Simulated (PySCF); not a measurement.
PySCF input:

```python
from pyscf import gto, scf, dft

mol = gto.M(
    atom='''
    C     0.66635149   -0.08229039    0.02948477
    C    -0.57464739    0.07096549   -0.02542704
    H     1.73846136   -0.21468951    0.07692356
    H    -1.02215701    1.01799782   -0.36525859
    H    -1.26652897   -0.73535889    0.26398866
    ''',
    basis='def2-tzvpd',
    charge=1,
    spin=0,
    verbose=4,
)

mf = dft.RKS(mol, xc='tpssh').density_fit(auxbasis='def2-universal-jkfit')
mf.grids.level = 3
mf.conv_tol = 1e-9
mf.max_cycle = 100
mf.max_memory = 1500
mf.kernel()
if not mf.converged:
    mf = mf.newton()
    mf.kernel(mf.make_rdm1())
mf.analyze()
```

### Question
Predict the final energy.

### Answer
-77.61994 Eh (TPSSh/def2-TZVPD).
